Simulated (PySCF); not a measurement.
Which proton of acetic acid is most acidic?

Molecule: `CC(=O)O` (C2H4O2). Optimised structure (Å), atoms numbered from 1:
```
C    -0.9067   -0.1956   -0.2509
C     0.4186    0.3838    0.1370
O     0.6325    1.5403    0.3942
O     1.3807   -0.5522    0.1936
H    -1.2948   -0.7921    0.5894
H    -1.6117    0.6117   -0.4767
H    -0.8003   -0.8723   -1.1097
H     2.1943   -0.1075    0.4751
```

Energies: PBE0-D3(BJ)/ma-def2-TZVP (PySCF, density fitting, integration grid level 2) on PBE0-D3(BJ)/ma-def2-SVP structures. The prefix ma- adds one diffuse s and one diffuse p function on all atoms but H. Thermal corrections: PBE0-D3(BJ)/ma-def2-SVP frequencies, unscaled, ideal gas at 298.15 K and 1 bar, quasi-RRHO entropy.

```
                                    site       product  ΔH(acid) / eV  ΔG(acid) / eV  gas share  above best in THF / eV
                     O4 (acid OH oxygen)    CC(=O)[O-]          15.10          14.76   > 99.9 %                   0.000
C1 (carbon α to the carbonyl-type group)  [CH2-]C(=O)O          16.10          15.80    < 0.1 %                   1.162
```

ΔH and ΔG refer to AH → A⁻ + H⁺ in the gas phase. Shares are Boltzmann weights among the listed products; an error of 10 kJ/mol changes a ratio about 56-fold. Sites whose products fell apart, merged with another or lost in a GFN2-xTB screen aren't listed. Values in solvent are IEF-PCM free energies relative to the most favourable product.

Among these, O4 (acid OH oxygen) wins by 1.04 eV in gas-phase free energy over C1.

In THF the product from O4 is solvated 2.29 eV more strongly than the parent (electrostatics only).

Vertical detachment energies of the anions: `[CH2-]C(=O)O` 1.87 eV.

Run with `OMP_NUM_THREADS=1 python redox_run.py task.json out` on 1 thread of Intel Xeon Platinum 8259CL @ 2.50GHz, a shared host. Structures, frequencies and single points: 4.7 min of wall time.
